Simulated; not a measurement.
The structure below was handed to an optimiser as a first guess. [CH3]+ (intended: bonds C1–H2, C1–H3, C1–H4), bond C1-H2 stretched by 0.9 A.

```xyz
4

C     -0.2190     0.0454    -0.0022
H      1.7414    -0.3604     0.0150
H     -0.9546    -0.7760    -0.0134
H     -0.5677     1.0910     0.0007
```
Charge +1, spin multiplicity 1.

Calculation: PBE/def2-TZVP, restricted.

After 8 energy evaluations the energy has fallen by 80.5 kcal/mol and the intended bonds are there. Against the start: Newly counted as bonds: C1–H2 (2.00 → 1.10 Å). The end point (D3h): minimum.

Final geometry:
```xyz
4

C      0.0000     0.0000     0.0001
H      1.0783    -0.2233     0.0092
H     -0.7325    -0.8222    -0.0117
H     -0.3458     1.0455     0.0024
```

Bonds are judged by distance (1.2 times the sum of covalent radii, 1.32 for bridging hydrogen, 1.5 where pieces are held stiffly; atoms across a flat four-ring of two O, N, S or halogen bridges, and doubly bridged s-block atoms, are not joined).

The first relaxation and Hessian took around 9 core-seconds (rough).
